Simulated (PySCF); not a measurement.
Species: C₃H₄FNO.
SMILES with atom numbers: `[CH3:1][O:2][C@H:3]([F:4])[C:5]#[N:6]` (hydrogens: H7, H8, H9 on C1; H10 on C3)

Computed with PBE0-D3(BJ)/def2-SVP geometry optimisation, gas phase in PySCF 2.14.0.

Give the optimised bond lengths and angles.

```
               bond  length (bohr)
              C1–O2          2.668
              O2–C3          2.563
              C3–F4          2.588
              C3–C5          2.791
              C5≡N6          2.182
C1–H7, C1–H8, C1–H9          2.080
             C3–H10          2.097
```

Bonds in one row agree within 0.02 bohr and their mean is given. A selection of angles:
```
    angle  degrees
 O2–C1–H7    106.8
 O2–C1–H8    111.2
 H7–C1–H8    109.3
 C1–O2–C3    114.5
 O2–C3–F4    111.8
 O2–C3–C5    108.5
O2–C3–H10    112.3
 F4–C3–C5    108.8
F4–C3–H10    106.3
C5–C3–H10    109.1
 C3–C5–N6    177.4
```

Torsions: C1–O2–C3–F4 -71° (synclinal).

The 2 C–O bonds span 1.356 Å (O2–C3, drawn single) to 1.412 Å (C1–O2, drawn single), a spread of 0.056 Å. Of the pairs four or more bonds apart, F4···H8 is among the closest relative to their van der Waals radii: 2.62 Å, 98 % of the sum of Bondi's values.

Point group: C1 (no symmetry element, even within 0.4 Å). No PBE0-D3(BJ)/def2-SVP frequencies stand behind this structure, so it isn't proved a minimum. The numbers are those of one conformer.

Hardware: one thread, Arm Neoverse V1 (aarch64) (shared host). Cost: 23 s, 0.43 GiB resident at most. This is the geometry optimisation.
